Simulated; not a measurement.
A run for the program: U-CCSD(T)/cc-pV(D+d)Z on SiF4 (SMILES F[Si](F)(F)F), a point of a bond scan (R = 1.254 Å). Files ending in .json are basis or fitting sets from the Basis Set Exchange.

Input:
```yaml
crystal:
  periodic: [false, false, false]
  atoms:
    - {symbol: F, position_ang: [0.34482225, 0.92742008, -0.77019479]}
    - {symbol: Si, position_ang: [-0.00000000, 0.00000000, 0.00000000]}
    - {symbol: F, position_ang: [-0.55031521, 0.60764267, 1.33585265]}
    - {symbol: F, position_ang: [-1.11927355, -0.85805452, -0.68377475]}
    - {symbol: F, position_ang: [1.23856096, -0.90886325, 0.31066558]}
basis:
  gaussian:
    orbitals: cc-pV_D+d_Z.json
correlation: {method: ccsd_t, electrons: outside_noble_gas}
scf: {omitted_lower_state_checks: [cluster_reference]}
magnetization: {spin_polarized: true, initial_magnetization: 0}
```

**Question.** Predict the final total energy.

**Answer.** -687.6609 hartree (reference determinant -686.8195, T1 diagnostic 0.010).

**Question.** How many basis functions does it have, and what does it roughly cost on one machine?

**Answer.** 79 functions; around 15 core-seconds (rough).
